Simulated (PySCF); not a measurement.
One ligand changed at a time: Mo(CO)5L. All species are isolated molecules in the gas phase. One relaxed conformer stands for each flexible species; it need not be the lowest. Multiplicities are imposed; where one is given, others were not computed. Strings in code marks are SMILES.

Level of theory: B3LYP-D3(BJ)/def2-TZVP // BP86-D3(BJ)/def2-SVP in PySCF 2.14.0. All candidates: neutral, multiplicity 1. B3LYP has the VWN-RPA correlation part, as in Gaussian. 

- dipole moment: 1.51 D
- HOMO: -6.06 eV
- HOMO–LUMO gap: 6.65 eV

Q: Say which member has these values.
A) `CC#N`
B) `[C-]#[N+]C`
C) `CSC`
D) [Mo(CO)6]

A: C, `CSC`. The others give `[C-]#[N+]C`: 3.81 D, -8.56 eV, 8.78 eV; [Mo(CO)6]: 0.00 D, -7.20 eV, 4.91 eV; `CC#N`: 4.03 D, -9.12 eV, 9.53 eV
